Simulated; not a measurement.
System: PH₃ (charge 0, triplet). 
Coordinates optimised at B3LYP-D3(BJ)/def2-TZVP:
```xyz
4

P     -0.0702     0.0069     0.0178
H      0.0448     1.5445     0.0807
H      1.2917    -0.1273    -0.3269
H     -0.2829    -1.5211    -0.0205
```
Charge 0, spin multiplicity 3.

Basis-set convergence of Hartree-Fock and CCSD(T) correlation energies (hartree) with the program. Frozen core in correlated methods unless marked; unrestricted references for open shells; no spin-orbit coupling. Non-relativistic.

| basis | functions | E(HF) | E(corr, CCSD(T)) |
|---|---|---|---|
| def2-SVP | 33 | -342.25512 | -0.14577 |
| def2-TZVPP | 84 | -342.37681 | -0.18408 |
| def2-QZVPP | 160 | -342.38732 | -0.19412 |

Extrapolate the correlation energy of the two largest sets (X = 3 and 4) as X^-3.

E(corr) = (64·(-0.19412) - 27·(-0.18408))/37 = -0.2014 Eh, an estimate of the basis-set limit. The largest set recovers 96.4 % of it.
